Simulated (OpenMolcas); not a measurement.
# triplet AlH, step by step

Wanted: a series of 9 runs (ROHF/6-311G, CASSCF(4,5)/6-311G, CASPT2(4,5)/6-311G, CASPT2[IPEA 0](4,5)/6-311G, SC-NEVPT2(4,5)/6-311G, PC-NEVPT2(4,5)/6-311G, MC-PDFT[tPBE](4,5)/6-311G, MRCI(4,5)/6-311G, and more) of triplet AlH. 

The calculation is run with OpenMolcas 26.06.

### 1 The molecule

AlH: 2 atoms, total charge 0, spin state triplet. As SMILES of the parent species, `[AlH]`. Geometry: a GFN2-xTB relaxation, a rough one for these elements and not checked as a minimum. That shape belongs to the parent species and isn't relaxed for this state.

Bond lengths: Al1–H2 1.613 Å.

### 2 A single-point energy at ROHF/6-311G (run 1)

The input, step1.inp:

```
&GATEWAY
  BasLib = $CurrDir
  BasisSet
  Al.6-311G....
  Al1 0.000000 0.000000 0.000000 angstrom
  End of Basis
  BasisSet
  H.6-311G....
  H2 0.000000 0.000000 1.613470 angstrom
  End of Basis

&SEWARD

&SCF
  UHF
  Spin = 3
  PrOrbitals = 1 1

&RASSCF
  FileOrb = $Project.UnaOrb
  Spin = 3
  Nactel = 2 0 0
  Inactive = 6
  Ras2 = 2
  OutOrbitals = Canonical
  OrbListing = Nothing
```

The basis set 6-311G is read from a file made from the Basis Set Exchange's data (not shown).

The run is started by

```sh
$ export MOLCAS_MEM=1860
$ pymolcas step1.inp > step1.log
```

Output:

```text
--- Start Module: gateway ---
[...]
--- Stop Module: gateway /rc=_RC_ALL_IS_WELL_ ---
[...]
      Basis functions           24
[...]
--- Start Module: scf ---
[...]
       Convergence after  22 Iterations
[...]
::    Total SCF energy                               -242.4024926852
[...]
      Total spin, S                                     1.0014995491
[...]
--- Stop Module: scf /rc=_RC_ALL_IS_WELL_ ---
--- Start Module: rasscf ---
[...]
      Number of active orbitals                  2
[...]
      Spin quantum number                      1.0
[...]
      Active orbitals                            2
[...]
      Number of CSFs                             1
[...]
      Number of root(s) required                 1
[...]
      Convergence after  8 iterations
[...]
      printout of CI-coefficients larger than  0.05 for root  1
      energy=    -242.401723
      conf/sym  11     Coeff  Weight
             1  uu   1.00000 1.00000
      Natural orbitals and occupation numbers for root  1
      sym 1:   1.000000   1.000000
      ************************************************************************************************************************
      *                                                    Final results                                                     *
[...]
::    RASSCF root number  1 Total energy:   -242.40172282
[...]
      Total electronic charge=   14.000000
      Total            charge=   -0.000000
[...]
      Dipole Moment (debye):
      Origin of the operator (angstrom)=    0.0000    0.0000    0.0581
                   X= -3.0023E-08               Y= -1.3183E-07               Z= -1.1856E+00           Total=  1.1856E+00
      Quadrupole Moment (debye*angstrom):
[...]
--- Stop Module: rasscf /rc=_RC_ALL_IS_WELL_ ---
[...]
```

Run time: 3.3 s. Hardware: 1 thread of Intel Xeon Platinum 8259CL at 2.50GHz (Skylake/Cascade Lake), shared host; peak memory 0.37 GiB.

### 3 A single-point energy at CASSCF(4,5)/6-311G (run 2)

The input, step2.inp:

```
* AlH CASSCF

&gateway
  baslib
  $CurrDir
  basisset
  Al.6-311G....
  Al1 0.000000 0.000000 0.000000 angstrom
  End of Basis
  basisset
  H.6-311G....
  H2 0.000000 0.000000 1.613470 angstrom
  End of Basis

&seward

&rasscf
  fileorb
  $CurrDir/step1.RasOrb
  spin
  3
  nactel
  4 0 0
  inactive
  5
  ras2
  5
  orblisting
  Nothing
  orbappear
  Compact
```

The basis set 6-311G is read from a file made from the Basis Set Exchange's data (not shown).

The run is started by

```sh
$ export MOLCAS_MEM=1860
$ pymolcas step2.inp > step2.log
```

Output:

```text
--- Start Module: gateway ---
[...]
--- Stop Module: gateway /rc=_RC_ALL_IS_WELL_ ---
--- Start Module: seward ---
[...]
      Basis functions           24
--- Stop Module: seward /rc=_RC_ALL_IS_WELL_ ---
--- Start Module: rasscf ---
[...]
      Number of active orbitals                  5
[...]
      Spin quantum number                      1.0
[...]
      Active orbitals                            5
[...]
      Number of CSFs                            45
[...]
      Number of root(s) required                 1
[...]
      Convergence after 11 iterations
[...]
      printout of CI-coefficients larger than  0.05 for root  1
      energy=    -242.424390
      conf/sym  11111     Coeff  Weight
             1  2uu00  -0.98508 0.97038
            11  udu0u  -0.07202 0.00519
            13  02u0u  -0.06435 0.00414
            15  uud0u  -0.05702 0.00325
            32  u0u20  -0.06740 0.00454
            39  0uu02   0.08568 0.00734
      Natural orbitals and occupation numbers for root  1
      sym 1:   1.956444   0.997435   1.000000   0.014200   0.031921
      ************************************************************************************************************************
      *                                                    Final results                                                     *
[...]
::    RASSCF root number  1 Total energy:   -242.42439012
[...]
      Total electronic charge=   14.000000
      Total            charge=   -0.000000
[...]
      Dipole Moment (debye):
      Origin of the operator (angstrom)=    0.0000    0.0000    0.0581
                   X=  1.8413E-11               Y=  7.7921E-11               Z= -7.7209E-01           Total=  7.7209E-01
      Quadrupole Moment (debye*angstrom):
[...]
--- Stop Module: rasscf /rc=_RC_ALL_IS_WELL_ ---
[...]
```

It took 2.4 s on 1 thread of Intel Xeon Platinum 8259CL at 2.50GHz (Skylake/Cascade Lake), shared host; peak memory 0.37 GiB.

Runs 3 to 5 aren't shown in full; the table further down has their settings and results.

### 4 The energy at PC-NEVPT2(4,5)/6-311G (run 6)

The input, step6.inp:

```
&gateway
  baslib
  $CurrDir
  basisset
  Al.6-311G....
  Al1 0.000000 0.000000 0.000000 angstrom
  End of Basis
  basisset
  H.6-311G....
  H2 0.000000 0.000000 1.613470 angstrom
  End of Basis

&seward

&rasscf
  fileorb
  $CurrDir/step2.RasOrb
  spin
  3
  nactel
  4 0 0
  inactive
  5
  ras2
  5
  orblisting
  Nothing
  orbappear
  Compact

&caspt2
  pc-nevpt2
  frozen
  5
```

The basis set 6-311G is read from a file made from the Basis Set Exchange's data (not shown).

The run is started by

```sh
$ export MOLCAS_MEM=1860
$ pymolcas step6.inp > step6.log
```

Output:

```text
--- Start Module: gateway ---
[...]
      Basis functions           24
[...]
--- Start Module: rasscf ---
[...]
      Number of active orbitals                  5
[...]
      Spin quantum number                      1.0
[...]
      Active orbitals                            5
[...]
      Number of CSFs                            45
[...]
      Number of root(s) required                 1
[...]
      Convergence after  4 iterations
[...]
      printout of CI-coefficients larger than  0.05 for root  1
      energy=    -242.424390
      conf/sym  11111     Coeff  Weight
             1  2uu00  -0.98508 0.97038
            11  udu0u  -0.07202 0.00519
            13  02u0u  -0.06435 0.00414
            15  uud0u  -0.05702 0.00325
            32  u0u20  -0.06740 0.00454
            39  0uu02   0.08568 0.00734
      Natural orbitals and occupation numbers for root  1
      sym 1:   1.956444   0.997435   1.000000   0.014200   0.031921
      ************************************************************************************************************************
      *                                                    Final results                                                     *
[...]
::    RASSCF root number  1 Total energy:   -242.42439012
[...]
      Total electronic charge=   14.000000
      Total            charge=   -0.000000
[...]
      Dipole Moment (debye):
      Origin of the operator (angstrom)=    0.0000    0.0000    0.0581
                   X=  3.5308E-12               Y=  1.2241E-11               Z= -7.7209E-01           Total=  7.7209E-01
      Quadrupole Moment (debye*angstrom):
[...]
      E2 (Variational):          -0.0056454103
[...]
      E2 (Variational):          -0.0055494869
      Total energy:            -242.4299396039
[...]
      Reference weight:           0.99679
[...]
::    PC-NEVPT2 Root  1     Total energy:   -242.43003553
[...]
```

Run time: 2.4 s. Hardware: 1 thread of Intel Xeon Platinum 8259CL at 2.50GHz (Skylake/Cascade Lake), shared host; peak memory 0.37 GiB.

Runs 7 to 8 aren't shown in full; the table further down has their settings and results.

### 5 The energy at MRACPF(4,5)/6-311G (run 9)

The input, step9.inp:

```
* AlH MR-ACPF
>>> EXPORT MOLCAS_PRINT=2

&GATEWAY
  BasLib=$CurrDir
  BasisSet
  Al.6-311G....
  Al1 0.000000 0.000000 0.000000 angstrom
  End of Basis
  BasisSet
  H.6-311G....
  H2 0.000000 0.000000 1.613470 angstrom
  End of Basis

&SEWARD

&RASSCF
  FileOrb=$CurrDir/step2.RasOrb
  Spin=3
  Nactel=4 0 0
  Inactive=5
  Ras2=5
  OrbListing=Nothing
  OrbAppear=Compact

&MOTRA
  LumOrb
  Frozen=5

&GUGA
  Electrons=4
  Spin=3
  Inactive=0
  Active=5
  CIAll=1

&MRCI
  ACPF
```

The basis set 6-311G is read from a file made from the Basis Set Exchange's data (not shown).

The run is started by

```sh
$ export MOLCAS_MEM=1860
$ pymolcas step9.inp > step9.log
```

Output:

```text
[...]
      Basis functions           24
[...]
      Number of active orbitals                  5
[...]
      Spin quantum number                      1.0
[...]
      Active orbitals                            5
[...]
      Number of CSFs                            45
[...]
      Number of root(s) required                 1
[...]
      Convergence after  4 iterations
[...]
      printout of CI-coefficients larger than  0.05 for root  1
      energy=    -242.424390
      conf/sym  11111     Coeff  Weight
             1  2uu00  -0.98508 0.97038
            11  udu0u  -0.07202 0.00519
            13  02u0u  -0.06435 0.00414
            15  uud0u  -0.05702 0.00325
            32  u0u20  -0.06740 0.00454
            39  0uu02   0.08568 0.00734
      Natural orbitals and occupation numbers for root  1
      sym 1:   1.956444   0.997435   1.000000   0.014200   0.031921
      ************************************************************************************************************************
      *                                                    Final results                                                     *
[...]
::    RASSCF root number  1 Total energy:   -242.42439012
[...]
      Dipole Moment (debye):
      Origin of the operator (angstrom)=    0.0000    0.0000    0.0581
                   X=  3.5308E-12               Y=  1.2241E-11               Z= -7.7209E-01           Total=  7.7209E-01
      Quadrupole Moment (debye*angstrom):
[...]
--- Start Module: guga ---
[...]
       USE THE DEFAULT ACPF G-VALUE GFAC=  0.50000000000000000
[...]
    MR ACPF CALCULATION.
[...]
            REFERENCE CI ENERGY:  -242.42439012
[...]
        ACPF CORRELATION ENERGY:    -0.00866918
                    ACPF ENERGY:  -242.43305930
[...]
      Total electronic charge=   14.000000
      Total            charge=    0.000000
[...]
  ACPF State   1     Total energy:   -242.43305930
[...]
```

It took 2.6 s on 1 thread of Intel Xeon Platinum 8259CL at 2.50GHz (Skylake/Cascade Lake), shared host; peak memory 0.37 GiB.

### 6 All runs side by side

| run | level | active rule | inactive | energy (Eh) | dipole moment (D) of the reference | wall time |
| --- | --- | --- | --- | --- | --- | --- |
| 1 | ROHF/6-311G | – | – | -242.401723 | 1.19 | 3.3 s |
| 2 | CASSCF(4,5)/6-311G | full valence | 5 | -242.424390 | 0.77 | 2.4 s |
| 3 | CASPT2(4,5)/6-311G | full valence | 5 | -242.430471 | 0.77 | 2.4 s |
| 4 | CASPT2[IPEA 0](4,5)/6-311G | full valence | 5 | -242.431208 | 0.77 | 2.3 s |
| 5 | SC-NEVPT2(4,5)/6-311G | full valence | 5 | -242.429940 | 0.77 | 2.5 s |
| 6 | PC-NEVPT2(4,5)/6-311G | full valence | 5 | -242.430036 | 0.77 | 2.4 s |
| 7 | MC-PDFT[tPBE](4,5)/6-311G | full valence | 5 | -242.758716 | 0.77 | 2.5 s |
| 8 | MRCI(4,5)/6-311G | full valence | 5 | -242.433021 | 0.77 | 2.4 s |
| 9 | MRACPF(4,5)/6-311G | full valence | 5 | -242.433059 | 0.77 | 2.6 s |

### 7 Outcome

```
                                                 quantity          value
                  run 9, MRACPF(4,5)/6-311G: total energy  -242.43306 Eh
run 9, MRACPF(4,5)/6-311G: dipole moment (CASSCF density)         0.77 D
```

What this shows: Below the ROHF energy at the same shape and in the same basis (6-311G): CASSCF(4,5) -22.7 mEh; CASPT2(4,5) -28.7 mEh; CASPT2[IPEA 0](4,5) -29.5 mEh; SC-NEVPT2(4,5) -28.2 mEh; PC-NEVPT2(4,5) -28.3 mEh; MRCI(4,5) -31.3 mEh. Active-space methods hold only the correlation inside their space unless a perturbation or CI step follows. All runs together took 23 s, the longest 3.3 s.
